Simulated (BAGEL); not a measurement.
# One shape, several levels: doublet [C2Cl2O2]+

We compute a comparison of 5 runs (UHF/3-21G, ROHF/6-31G*, ROHF/cc-pVDZ, UHF/6-31G*, UHF/cc-pVDZ) of doublet [C2Cl2O2]+. 

Program for the calculation: BAGEL 1.2.2.

1 further run of the same task is left out (it didn't finish).

### 1 Starting point

The species is [C2Cl2O2]+ (6 atoms), meant as a doublet with charge +1. As SMILES of the parent species, `O=C(Cl)C(=O)Cl`. Geometry: relaxed at GFN2-xTB. This is one conformer, not always the lowest. That shape belongs to the parent species and isn't relaxed for this state.

Bond lengths: O1–C2 1.184 Å, C2–Cl3 1.732 Å, C2–C4 1.532 Å, C4–O5 1.185 Å, C4–Cl6 1.732 Å. Angles: O1–C2–Cl3 123.6°, O1–C2–C4 125.9°, Cl3–C2–C4 110.5°, C2–C4–O5 125.9°, C2–C4–Cl6 110.5°, O5–C4–Cl6 123.6°.

### 2 The energy at UHF/3-21G (density fitting with qzvpp-jkfit) (run 1)

Contents of calc.json:

```json
{ "bagel" : [

{
  "title" : "molecule",
  "basis" : "3-21g",
  "df_basis" : "qzvpp-jkfit",
  "angstrom" : true,
  "geometry" : [
    { "atom" : "O", "xyz" : [   -0.670180,    0.059580,   -1.613040 ] },
    { "atom" : "C", "xyz" : [   -0.362030,   -0.380690,   -0.557540 ] },
    { "atom" : "Cl", "xyz" : [   -0.684020,   -2.010680,   -0.068200 ] },
    { "atom" : "C", "xyz" : [    0.363500,    0.380170,    0.556770 ] },
    { "atom" : "O", "xyz" : [    0.683120,   -0.063730,    1.607450 ] },
    { "atom" : "Cl", "xyz" : [    0.669620,    2.015350,    0.074560 ] }
  ]
},
{
  "title" : "uhf",
  "charge" : 1,
  "nopen" : 1
},
{
  "title" : "print",
  "file" : "orbitals.molden",
  "orbitals" : true
}

]}
```

Started as:

```sh
$ BAGEL_NUM_THREADS=1 BAGEL calc.json > calc.out
```

Log:

```text
* using 1 threads per process

  ===============================================================
  ===============================================================

  *** Geometry ***

  { "atom" : "O", "xyz" : [     -1.266457,      0.112590,     -3.048204 ] },
  { "atom" : "C", "xyz" : [     -0.684138,     -0.719400,     -1.053598 ] },
  { "atom" : "Cl", "xyz" : [     -1.292610,     -3.799635,     -0.128879 ] },
  { "atom" : "C", "xyz" : [      0.686915,      0.718417,      1.052143 ] },
  { "atom" : "O", "xyz" : [      1.290910,     -0.120432,      3.037640 ] },
  { "atom" : "Cl", "xyz" : [      1.265398,      3.808460,      0.140898 ] },

  Number of auxiliary basis functions:      560

  Since a DF basis is specified, we compute 2- and 3-index integrals:
    o Being stored without compression. Storage requirement is 0.017 GB

  Number of basis functions:       62
  Number of electrons      :       62

    * METHOD: MOLECULE                             0.21

  *** Open-shell HF ***

  === Nuclear Repulsion ===
   329.6781059071

      * DIIS with orbital gradients will be used.

  === UHF iteration (3-21g) ===
      0      -1137.90857747          0.06655468           0.12
      1      -1137.93561580          0.07675438           0.12
      2      -1137.97001489          0.07254999           0.12
      3      -1138.30001710          0.00293992           0.12
      4      -1138.30345554          0.00150189           0.12
      5      -1138.30560656          0.00106200           0.12
      6      -1138.30737249          0.00066827           0.12
      7      -1138.30884007          0.00030868           0.12
      8      -1138.30955344          0.00009338           0.12
      9      -1138.30978625          0.00005550           0.12
     10      -1138.30987882          0.00004695           0.12
     11      -1138.30996779          0.00004348           0.12
     12      -1138.31008079          0.00004190           0.12
     13      -1138.31020569          0.00004084           0.12
     14      -1138.31027720          0.00004077           0.12
     15      -1138.31028919          0.00004447           0.12
[... 72 lines of this table left out ...]
     88      -1138.31055847          0.00000002           0.12
     89      -1138.31055847          0.00000001           0.12
     90      -1138.31055847          0.00000001           0.12
     91      -1138.31055847          0.00000001           0.12
     92      -1138.31055847          0.00000001           0.12
     93      -1138.31055847          0.00000001           0.12
     94      -1138.31055847          0.00000001           0.12
     95      -1138.31055847          0.00000001           0.12
    * SCF iteration converged.

    * S^2 (UHF) is 0.9395

    * Permanent dipole moment:
           (    0.001006,    -0.000014,    -0.000113) a.u.

    * METHOD: UHF                                 11.56

    * METHOD: PRINT                                0.01

  ===============================================================
```

Run time: 12 s. Hardware: 1 thread of Arm Neoverse V2, shared host; peak memory 0.11 GiB.

### 3 The energy at ROHF/6-31G(d) (density fitting with qzvpp-jkfit, spherical functions) (run 2)

Contents of job.json:

```json
{ "bagel" : [

{
  "title" : "molecule",
  "basis" : "6-31gs.json",
  "df_basis" : "qzvpp-jkfit",
  "angstrom" : true,
  "geometry" : [
    { "atom" : "O", "xyz" : [   -0.670180,    0.059580,   -1.613040 ] },
    { "atom" : "C", "xyz" : [   -0.362030,   -0.380690,   -0.557540 ] },
    { "atom" : "Cl", "xyz" : [   -0.684020,   -2.010680,   -0.068200 ] },
    { "atom" : "C", "xyz" : [    0.363500,    0.380170,    0.556770 ] },
    { "atom" : "O", "xyz" : [    0.683120,   -0.063730,    1.607450 ] },
    { "atom" : "Cl", "xyz" : [    0.669620,    2.015350,    0.074560 ] }
  ]
},
{
  "title" : "rohf",
  "charge" : 1,
  "nopen" : 1
},
{
  "title" : "print",
  "file" : "orbitals.molden",
  "orbitals" : true
}

]}
```

The basis set 6-31G* is read from a file made from the Basis Set Exchange's data (not shown).

Started as:

```sh
$ BAGEL_NUM_THREADS=1 BAGEL job.json > job.out
```

Log:

```text
* using 1 threads per process

  ===============================================================
  ===============================================================

  *** Geometry ***

  { "atom" : "O", "xyz" : [     -1.266457,      0.112590,     -3.048204 ] },
  { "atom" : "C", "xyz" : [     -0.684138,     -0.719400,     -1.053598 ] },
  { "atom" : "Cl", "xyz" : [     -1.292610,     -3.799635,     -0.128879 ] },
  { "atom" : "C", "xyz" : [      0.686915,      0.718417,      1.052143 ] },
  { "atom" : "O", "xyz" : [      1.290910,     -0.120432,      3.037640 ] },
  { "atom" : "Cl", "xyz" : [      1.265398,      3.808460,      0.140898 ] },

  Number of auxiliary basis functions:      560

  Since a DF basis is specified, we compute 2- and 3-index integrals:
    o Being stored without compression. Storage requirement is 0.038 GB

  Number of basis functions:       92
  Number of electrons      :       62

    * METHOD: MOLECULE                             0.29

  *** Open-shell HF ***

  === Nuclear Repulsion ===
   329.6781059071

      * DIIS with orbital gradients will be used.

  === ROHF iteration (6-31gs.json) ===
      0      -1143.50077752          0.05561782           0.19
      1      -1143.43598683          0.06553867           0.19
      2      -1143.44857084          0.06269902           0.19
      3      -1143.94662547          0.00220057           0.19
      4      -1143.94985726          0.00117390           0.19
      5      -1143.95247046          0.00114201           0.19
      6      -1143.95452366          0.00097431           0.19
      7      -1143.95808987          0.00057339           0.19
      8      -1143.95938398          0.00030611           0.19
      9      -1143.95963268          0.00019073           0.19
     10      -1143.95966717          0.00014655           0.19
     11      -1143.95967162          0.00004051           0.19
     12      -1143.95967746          0.00002323           0.19
     13      -1143.95967942          0.00002192           0.19
     14      -1143.95968100          0.00002501           0.19
     15      -1143.95967968          0.00001824           0.19
     16      -1143.95967924          0.00001069           0.19
     17      -1143.95967971          0.00000563           0.19
     18      -1143.95967981          0.00000465           0.19
     19      -1143.95967983          0.00000159           0.19
     20      -1143.95967981          0.00000171           0.19
     21      -1143.95967976          0.00000088           0.19
     22      -1143.95967972          0.00000084           0.19
     23      -1143.95967973          0.00000074           0.19
     24      -1143.95967970          0.00000058           0.19
     25      -1143.95967972          0.00000041           0.19
     26      -1143.95967970          0.00000039           0.19
     27      -1143.95967971          0.00000028           0.19
     28      -1143.95967972          0.00000037           0.19
     29      -1143.95967971          0.00000023           0.19
     30      -1143.95967972          0.00000019           0.19
     31      -1143.95967972          0.00000006           0.19
     32      -1143.95967972          0.00000003           0.19
     33      -1143.95967972          0.00000004           0.19
     34      -1143.95967972          0.00000001           0.19
     35      -1143.95967972          0.00000001           0.19
     36      -1143.95967972          0.00000001           0.19
    * SCF iteration converged.

    * S^2 (ROHF) is 0.7500

    * Permanent dipole moment:
           (    0.002391,    -0.000457,    -0.000481) a.u.

    * METHOD: ROHF                                 7.24

    * METHOD: PRINT                                0.01

  ===============================================================
```

It took 7.8 s on 1 thread of Arm Neoverse V2, shared host; peak memory 0.15 GiB.

Runs 3 to 4 aren't shown in full; the table further down has their settings and results.

### 4 A single-point energy at UHF/cc-pVDZ (density fitting with qzvpp-jkfit) (run 5)

Contents of hf.json:

```json
{ "bagel" : [

{
  "title" : "molecule",
  "basis" : "cc-pvdz.json",
  "df_basis" : "qzvpp-jkfit",
  "angstrom" : true,
  "geometry" : [
    { "atom" : "O", "xyz" : [   -0.670180,    0.059580,   -1.613040 ] },
    { "atom" : "C", "xyz" : [   -0.362030,   -0.380690,   -0.557540 ] },
    { "atom" : "Cl", "xyz" : [   -0.684020,   -2.010680,   -0.068200 ] },
    { "atom" : "C", "xyz" : [    0.363500,    0.380170,    0.556770 ] },
    { "atom" : "O", "xyz" : [    0.683120,   -0.063730,    1.607450 ] },
    { "atom" : "Cl", "xyz" : [    0.669620,    2.015350,    0.074560 ] }
  ]
},
{ "title" : "uhf", "charge" : 1, "nopen" : 1 },
{ "title" : "print", "file" : "orbitals.molden", "orbitals" : true }

]}
```

The basis set cc-pVDZ is read from a file made from the Basis Set Exchange's data (not shown).

Started as:

```sh
$ BAGEL_NUM_THREADS=1 BAGEL hf.json > hf.out
```

Log:

```text
* using 1 threads per process

  ===============================================================
  ===============================================================

  *** Geometry ***

  { "atom" : "O", "xyz" : [     -1.266457,      0.112590,     -3.048204 ] },
  { "atom" : "C", "xyz" : [     -0.684138,     -0.719400,     -1.053598 ] },
  { "atom" : "Cl", "xyz" : [     -1.292610,     -3.799635,     -0.128879 ] },
  { "atom" : "C", "xyz" : [      0.686915,      0.718417,      1.052143 ] },
  { "atom" : "O", "xyz" : [      1.290910,     -0.120432,      3.037640 ] },
  { "atom" : "Cl", "xyz" : [      1.265398,      3.808460,      0.140898 ] },

  Number of auxiliary basis functions:      560

  Since a DF basis is specified, we compute 2- and 3-index integrals:
    o Being stored without compression. Storage requirement is 0.038 GB

  Number of basis functions:       92
  Number of electrons      :       62

    * METHOD: MOLECULE                             0.27

  *** Open-shell HF ***

  === Nuclear Repulsion ===
   329.6781059071

      * DIIS with orbital gradients will be used.

  === UHF iteration (cc-pvdz.json) ===
      0      -1143.60926836          0.04711263           0.19
      1      -1143.56234009          0.05469358           0.19
      2      -1143.57580633          0.05230504           0.19
      3      -1144.02996965          0.00201919           0.19
      4      -1144.03538928          0.00117688           0.19
      5      -1144.03834037          0.00110804           0.19
      6      -1144.04118364          0.00091368           0.19
      7      -1144.04603744          0.00035609           0.19
      8      -1144.04648701          0.00026143           0.19
      9      -1144.04696717          0.00009047           0.19
     10      -1144.04703648          0.00004474           0.19
     11      -1144.04711379          0.00004148           0.19
     12      -1144.04714413          0.00003114           0.19
     13      -1144.04722193          0.00002742           0.19
     14      -1144.04723742          0.00003078           0.19
     15      -1144.04723042          0.00002759           0.19
[... 62 lines of this table left out ...]
     78      -1144.04729419          0.00000003           0.19
     79      -1144.04729419          0.00000002           0.19
     80      -1144.04729419          0.00000002           0.19
     81      -1144.04729419          0.00000002           0.19
     82      -1144.04729419          0.00000002           0.19
     83      -1144.04729419          0.00000002           0.19
     84      -1144.04729419          0.00000001           0.19
     85      -1144.04729419          0.00000001           0.19
    * SCF iteration converged.

    * S^2 (UHF) is 0.8710

    * Permanent dipole moment:
           (    0.001689,    -0.000174,    -0.000144) a.u.

    * METHOD: UHF                                 16.61

    * METHOD: PRINT                                0.01

  ===============================================================
```

Wall time 17 s (1 thread of Arm Neoverse V2, shared host); peak memory 0.15 GiB.

### 5 All runs side by side

```tsv
run	level	energy (Eh)	⟨S²⟩	wall time
1	UHF/3-21G (density fitting with qzvpp-jkfit)	-1138.310558	0.940	12 s
2	ROHF/6-31G* (density fitting with qzvpp-jkfit, spherical functions)	-1143.959680	0.750	7.8 s
3	ROHF/cc-pVDZ (density fitting with qzvpp-jkfit)	-1144.029984	0.750	7.5 s
4	UHF/6-31G* (density fitting with qzvpp-jkfit, spherical functions)	-1143.976872	0.874	13 s
5	UHF/cc-pVDZ (density fitting with qzvpp-jkfit)	-1144.047294	0.871	17 s
```

### 6 Summary of results

| quantity | value |
| --- | --- |
| run 5: total energy | -1144.04729 Eh |
| run 5: ⟨S²⟩ | 0.871 |

Spin contamination of the reference: run 1 ⟨S²⟩ = 0.94, run 4 ⟨S²⟩ = 0.87, run 5 ⟨S²⟩ = 0.87. All runs together took 58 s, the longest 17 s.
